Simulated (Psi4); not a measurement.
# UMN15/cc-pV(Q+d)Z (density fitting, sweep point 6) run of AlH2O (SMILES [O][AlH2])

Aim: the vertical ionisation energy of AlH2O at UMN15/cc-pV(Q+d)Z (density fitting, sweep point 6), from 2 runs. 

Program for the calculation: Psi4 1.11.

## 1. The system as given

AlH2O: 4 atoms, total charge 0, spin state doublet. SMILES: `[O][AlH2]`. Geometry: relaxed at PBE0-D4/def2-TZVP.

Bond lengths: O1–Al2 1.727 Å, Al2–H3 1.578 Å, Al2–H4 1.578 Å. Angles: O1–Al2–H3 115.8°, O1–Al2–H4 115.8°, H3–Al2–H4 128.3°.

## 2. The energy at UMN15/cc-pV(Q+d)Z (density fitting, sweep point 6)

Input file alh2o.in:

```
memory 1600 mb

molecule {
  0 2
  O      0.062600    -0.856300     1.401400
  Al     0.011300     0.029900    -0.080400
  H     -1.149600    -0.360800    -1.076000
  H      1.131100     1.126800    -0.265300
  symmetry c1
}

set {
  basis                cc-pV(Q+d)Z
  reference            uks
  puream               true
  scf_type             df
  dft_radial_points    99
  dft_spherical_points 590
  maxiter              150
}

energy('mn15')
```

Run with:

```console
$ psi4 alh2o.in alh2o.out -n 1
```

alh2o.out:

```text
[...]
  Running in c1 symmetry.
[...]
  Nuclear repulsion =   43.785130971524083
[...]
  Multiplicity = 2
[...]
  Nalpha       = 12
  Nbeta        = 11
[...]
    Number of basis functions: 179
[...]
   @DF-UKS iter   1:  -318.19302684830450   -3.29840e-01   5.40780e-03 DIIS/ADIIS
[...]
   @DF-UKS iter  11:  -318.68289139630980   -9.18326e-08   4.86107e-07 DIIS
[...]
   @S^2 Observed:                7.538974319E-01
[...]
    Orbital Energies [Eh]
    ---------------------
    Alpha Occupied:
       1A    -55.296550     2A    -18.859723     3A     -4.086042
       4A     -2.776400     5A     -2.768997     6A     -2.767822
       7A     -1.000145     8A     -0.477193     9A     -0.451862
      10A     -0.403973    11A     -0.402747    12A     -0.354001
    Alpha Virtual:
      13A     -0.034994    14A      0.026945    15A      0.041251
      16A      0.097736    17A      0.100867    18A      0.129590
      19A      0.142034    20A      0.146397    21A      0.165962
      22A      0.190718    23A      0.224696    24A      0.267739
      25A      0.284347    26A      0.314897    27A      0.342386
[...]
  @DF-UKS Final Energy:  -318.68289139630980
   => Energetics <=
    Nuclear Repulsion Energy =             43.7851309715240831
    One-Electron Energy =                -528.8807327063805133
    Two-Electron Energy =                 182.2930128155878720
    DFT Exchange-Correlation Energy =     -15.8803024770411749
    Empirical Dispersion Energy =           0.0000000000000000
    VV10 Nonlocal Energy =                  0.0000000000000000
    Total Energy =                       -318.6828913963097420
[...]
 Multipole Moments:
 ------------------------------------------------------------------------------------
     Multipole            Electronic (a.u.)      Nuclear  (a.u.)        Total (a.u.)
 ------------------------------------------------------------------------------------
 L = 1.  Multiply by 2.5417464519 to convert [e a0] to [Debye]
 Dipole X            :          0.0357403           -0.0547747           -0.0190343
 Dipole Y            :         -0.6115270            0.9427464            0.3312194
 Dipole Z            :          1.0220417           -1.5760525           -0.5540107
 Magnitude           :                                                    0.6457526
[...]
```

Run time: 74 s. Hardware: 1 thread of AMD EPYC 7B13 (Zen 3), shared host; peak memory 1.2 GiB.

## 3. The singlet cation at the same level

Input file job.inp:

```
memory 1600 MB

molecule m {
  1 1
  O      0.062600    -0.856300     1.401400
  Al     0.011300     0.029900    -0.080400
  H     -1.149600    -0.360800    -1.076000
  H      1.131100     1.126800    -0.265300
  units angstrom
  symmetry c1
}

set globals {
  basis cc-pV(Q+d)Z
  reference rks
  puream true
  scf_type df
  dft_radial_points 99
  dft_spherical_points 590
}

result = energy('mn15')
```

Run with:

```console
$ psi4 -i job.inp -o job.out -n 1
```

job.out:

```text
[...]
  Running in c1 symmetry.
[...]
  Nuclear repulsion =   43.785130971524083
[...]
  Multiplicity = 1
[...]
  Nalpha       = 11
  Nbeta        = 11
[...]
    Number of basis functions: 179
[...]
   @DF-RKS iter   1:  -317.67728152578474    1.85905e-01   5.36215e-03 ADIIS/DIIS
[...]
   @DF-RKS iter  10:  -318.22609926022460   -3.81106e-07   6.42893e-07 DIIS
[...]
    Orbital Energies [Eh]
    ---------------------
    Doubly Occupied:
       1A    -55.586657     2A    -19.189446     3A     -4.375322
       4A     -3.064411     5A     -3.058255     6A     -3.058176
       7A     -1.273197     8A     -0.751028     9A     -0.680258
      10A     -0.677092    11A     -0.647998
[...]
  @DF-RKS Final Energy:  -318.22609926022460
   => Energetics <=
    Nuclear Repulsion Energy =             43.7851309715240831
    One-Electron Energy =                -522.1243618065848295
    Two-Electron Energy =                 175.7914711526426004
    DFT Exchange-Correlation Energy =     -15.6783395778064758
    Empirical Dispersion Energy =           0.0000000000000000
    VV10 Nonlocal Energy =                  0.0000000000000000
    Total Energy =                       -318.2260992602246006
[...]
 Multipole Moments:
 ------------------------------------------------------------------------------------
     Multipole            Electronic (a.u.)      Nuclear  (a.u.)        Total (a.u.)
 ------------------------------------------------------------------------------------
 L = 1.  Multiply by 2.5417464519 to convert [e a0] to [Debye]
 Dipole X            :          0.0097730           -0.0547747           -0.0450017
 Dipole Y            :         -0.1648033            0.9427464            0.7779431
 Dipole Z            :          0.2751441           -1.5760525           -1.3009083
 Magnitude           :                                                    1.5164376
[...]
```

Run time: 43 s. Hardware: 1 thread of AMD EPYC 7B13 (Zen 3), shared host; peak memory 1.2 GiB.

## 4. What came out

At UMN15/cc-pV(Q+d)Z (density fitting, sweep point 6):

| quantity | value |
| --- | --- |
| doublet AlH2O: total energy | -318.68289 Eh |
| doublet AlH2O: dipole moment | 1.64 D |
| doublet AlH2O: HOMO energy (highest over α and β) | -9.63 eV |
| doublet AlH2O: LUMO energy (lowest over α and β) | -3.54 eV |
| doublet AlH2O: ⟨S²⟩ | 0.754 |
| singlet cation: total energy | -318.22610 Eh |
| singlet cation: HOMO energy | -17.63 eV |
| singlet cation: LUMO energy | -13.76 eV |
| singlet cation: HOMO–LUMO gap | 3.87 eV |
| vertical ionisation energy (to the singlet cation) | 12.430 eV |

The vertical ionisation energy comes to 12.43 eV (287 kcal/mol). Only the singlet of the ionised species was computed; a triplet could lie lower.
